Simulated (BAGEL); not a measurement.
# NH2 (SMILES [NH2]): UHF/STO-3G (density fitting with cc-pvqz-jkfit)

What is the vertical doublet–quartet gap of NH2 at UHF/STO-3G (density fitting with cc-pvqz-jkfit)? 

The results are computed with BAGEL 1.2.2.

7 further runs of the same task are left out: 3 that didn't finish, 4 set aside as unsound or not needed.

## (1) The molecule

NH2: 3 atoms, total charge 0, spin state doublet. As SMILES, `[NH2]`. The shape is that of a PBE0-D4/def2-TZVP optimisation.

Bond lengths: N1–H2 1.027 Å, N1–H3 1.027 Å. Angles: H2–N1–H3 103.1°.

## (2) A single-point energy at UHF/STO-3G (density fitting with cc-pvqz-jkfit)

Input file job.json:

```json
{ "bagel" : [

{
  "title" : "molecule",
  "basis" : "sto-3g",
  "df_basis" : "cc-pvqz-jkfit",
  "angstrom" : "true",
  "geometry" : [
    { "atom" : "N", "xyz" : [       0.337090,      -0.200010,       0.166180 ] },
    { "atom" : "H", "xyz" : [       0.130750,       0.805920,       0.159430 ] },
    { "atom" : "H", "xyz" : [      -0.467840,      -0.605900,      -0.325600 ] }
  ]
},

{
  "title" : "uhf",
  "nopen" : 1
},

{
  "title" : "print",
  "file" : "orbitals.molden",
  "orbitals" : "true"
}

]}
```

Launch:

```bash
$ BAGEL_NUM_THREADS=1 BAGEL job.json > job.out
```

Standard output:

```text
* using 1 threads per process

  ===============================================================
  ===============================================================

  *** Geometry ***

  { "atom" : "N", "xyz" : [      0.637008,     -0.377964,      0.314035 ] },
  { "atom" : "H", "xyz" : [      0.247082,      1.522968,      0.301279 ] },
  { "atom" : "H", "xyz" : [     -0.884089,     -1.144985,     -0.615295 ] },

  Number of auxiliary basis functions:      208

  Since a DF basis is specified, we compute 2- and 3-index integrals:
    o Being stored without compression. Storage requirement is 0.000 GB

  Number of basis functions:        7
  Number of electrons      :        9

    * METHOD: MOLECULE                             0.01

  *** Open-shell HF ***

  === Nuclear Repulsion ===
     7.5434718725

      * DIIS with orbital gradients will be used.

  === UHF iteration (sto-3g) ===
      0        -54.82850761          0.03912702           0.00
      1        -54.83651846          0.00452329           0.00
      2        -54.83705756          0.00145367           0.00
      3        -54.83726434          0.00025599           0.00
      4        -54.83731550          0.00005877           0.00
      5        -54.83733235          0.00001746           0.00
      6        -54.83733828          0.00000090           0.00
      7        -54.83733829          0.00000004           0.00
      8        -54.83733829          0.00000003           0.00
      9        -54.83733829          0.00000001           0.00
     10        -54.83733829          0.00000001           0.00
    * SCF iteration converged.

    * S^2 (UHF) is 0.7573

    * Permanent dipole moment:
           (    0.560821,    -0.332761,     0.276471) a.u.

    * METHOD: UHF                                  0.01

    * METHOD: PRINT                                0.00

  ===============================================================
```

Wall time 0.2 s (1 thread of AMD EPYC 9R45 (Zen 5), shared host).

## (3) The quartet, same level

job.json: that of step 2 with these lines changed.

```diff
@@ -6,3 +6,3 @@
   "df_basis" : "cc-pvqz-jkfit",
-  "angstrom" : "true",
+  "angstrom" : true,
   "geometry" : [
@@ -16,3 +16,3 @@
   "title" : "uhf",
-  "nopen" : 1
+  "nopen" : 3
 },
@@ -22,3 +22,3 @@
   "file" : "orbitals.molden",
-  "orbitals" : "true"
+  "orbitals" : true
 }
```

Launch:

```bash
$ BAGEL_NUM_THREADS=1 BAGEL job.json > job.out
```

Standard output:

```text
* using 1 threads per process

  ===============================================================
  ===============================================================

  *** Geometry ***

  { "atom" : "N", "xyz" : [      0.637008,     -0.377964,      0.314035 ] },
  { "atom" : "H", "xyz" : [      0.247082,      1.522968,      0.301279 ] },
  { "atom" : "H", "xyz" : [     -0.884089,     -1.144985,     -0.615295 ] },

  Number of auxiliary basis functions:      208

  Since a DF basis is specified, we compute 2- and 3-index integrals:
    o Being stored without compression. Storage requirement is 0.000 GB

  Number of basis functions:        7
  Number of electrons      :        9

    * METHOD: MOLECULE                             0.01

  *** Open-shell HF ***

  === Nuclear Repulsion ===
     7.5434718725

      * DIIS with orbital gradients will be used.

  === UHF iteration (sto-3g) ===
      0        -54.36177724          0.01677462           0.00
      1        -54.36459348          0.00351248           0.00
      2        -54.36498322          0.00076564           0.00
      3        -54.36508319          0.00024898           0.00
      4        -54.36509509          0.00020759           0.00
      5        -54.36510657          0.00008132           0.00
      6        -54.36510885          0.00000302           0.00
      7        -54.36510885          0.00000279           0.00
      8        -54.36510884          0.00000179           0.00
      9        -54.36510885          0.00000019           0.00
     10        -54.36510885          0.00000011           0.00
     11        -54.36510885          0.00000001           0.00
    * SCF iteration converged.

    * S^2 (UHF) is 3.7558

    * Permanent dipole moment:
           (   -0.229360,     0.135956,    -0.113083) a.u.

    * METHOD: UHF                                  0.02

    * METHOD: PRINT                                0.00

  ===============================================================
```

It took 0.2 s on 1 thread of AMD EPYC 9R45 (Zen 5), shared host.

## (4) Summary of results

Level: UHF/STO-3G (density fitting with cc-pvqz-jkfit).

| quantity | value |
| --- | --- |
| doublet: total energy | -54.83734 Eh |
| doublet: dipole moment | 1.80 D |
| doublet: ⟨S²⟩ | 0.757 |
| quartet: total energy | -54.36511 Eh |
| quartet: dipole moment | 0.74 D |
| quartet: ⟨S²⟩ | 3.756 |
| vertical energy of the quartet above the doublet | 12.850 eV |

**Reading.** At this shape the quartet lies 12.85 eV (1240 kJ/mol) above the doublet. In a minimal basis such a difference can be off by several eV, whatever the method.
